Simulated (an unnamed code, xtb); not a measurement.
Two isomers of C3H10NO+

Structure I is `CCOC[NH3+]`, a singlet and structure II is `CO[C@H](C)[NH3+]`, a singlet. Both are isolated ions in the gas phase, relaxed with r2SCAN-D4/def2-SVP; the shapes shown needn't be the lowest conformers.

I (Å):

```xyz
15

C     0.7143   -1.2658    3.1315
C     0.1487   -1.4024    1.7436
C    -0.0927   -0.1392   -0.2399
N     0.2663    1.2439   -0.7270
O     0.3744   -0.1545    1.0396
H     0.5548   -2.2018    3.6860
H     1.7951   -1.0661    3.0975
H     0.2179   -0.4523    3.6798
H     0.6408   -2.2159    1.1784
H    -0.9392   -1.6011    1.7619
H     0.4007   -0.8593   -0.9241
H    -1.1934   -0.2379   -0.3347
H     1.2856    1.3790   -0.6514
H    -0.0236    1.4233   -1.6980
H    -0.1703    1.9467   -0.1118
```

II (Å):

```tsv
atom	x (Å)	y (Å)	z (Å)
C	0.3971	0.2885	2.0248
C	-0.3385	-0.1265	-0.1970
C	-0.6355	-1.2921	-1.1017
N	0.4358	0.9631	-1.0502
O	0.4781	-0.4863	0.8223
H	0.7162	1.3339	1.8616
H	1.0819	-0.1794	2.7408
H	-0.6276	0.2700	2.4290
H	-1.2495	0.4108	0.1318
H	-1.2155	-0.9939	-1.9873
H	0.2972	-1.7901	-1.4080
H	-1.2303	-2.0209	-0.5338
H	1.3176	0.5512	-1.3872
H	0.6753	1.7846	-0.4802
H	-0.1024	1.2870	-1.8648
```

Energies in hartree; the thermal terms are from r2SCAN-D4/def2-SVP harmonic frequencies (ideal gas, rigid rotor, one conformer each, 298.15 K, 1 atm) and include the zero-point energy:

|  | I | II |
| --- | --- | --- |
| E, CCSD(T)/def2-SVP | −249.186677 | −249.191240 |
| E, MP2/def2-SVP | −249.103684 | −249.108255 |
| E, MP2/def2-TZVPP | −249.575627 | −249.580403 |
| zero-point energy | 0.139764 | 0.138573 |
| H(298 K) − E | 0.147669 | 0.146592 |
| G(298 K) − E | 0.109092 | 0.108327 |

**Question.** Correct the CCSD(T) difference for the basis set by the MP2 change, then work out ΔE, ΔE₀, ΔH and ΔG for I → II in kcal/mol (1 Eh = 627.51 kcal/mol) and the equilibrium ratio [II]/[I].

**Answer.** 1. Differences II − I: CCSD(T) −0.004563, MP2 in the small set −0.004571, MP2 in the large set −0.004776 Eh.
2. ΔE = −0.004563 + (−0.004776 − (−0.004571)) = −0.004768 Eh = −2.99 kcal/mol.
3. ΔE₀ = ΔE + ΔZPE = −0.004768 + (−0.001191) Eh = −3.74 kcal/mol.
4. ΔH = ΔE + (−0.001077) Eh = −3.67 kcal/mol.
5. ΔG = ΔE + (−0.000765) Eh = −3.47 kcal/mol, so ΔS = (ΔH − ΔG)/T = −2.7 J/(mol K).
6. kT = 0.9442 mEh, so K = [II]/[I] = exp(−ΔG/kT) = exp(+5.86) ≈ 350.

Structure II is favoured at this temperature. An error of 1 kcal/mol in ΔG would change K by a factor of 5.4. Mirror images and further conformers aren't counted.

As drawn, both hold the same kinds of bond in the same numbers. Structure I has 1 methyl group, II 2.

Other levels gave ΔE = −6.9 (GFN2-xTB); −3.0 (HF/STO-3G, GFN2-xTB geometries); −4.2 (r2SCAN-D4/def2-SVP//GFN2-xTB); −3.9 (r2SCAN-D4/def2-SVP); −0.8 (HF/def2-SVP); −2.9 (MP2/def2-SVP); −2.9 (CCSD(T)/def2-SVP) kcal/mol. The correlated steps freeze 5 core orbitals. Programs: unnamed code, xtb 6.7.1.

Wall times with 15 atoms in the input: unnamed code (12 runs), 0.89 s to 10 min each. They ran on 2 threads of AMD EPYC (Zen 3). The hosts were shared, and the unnamed code was a development build.
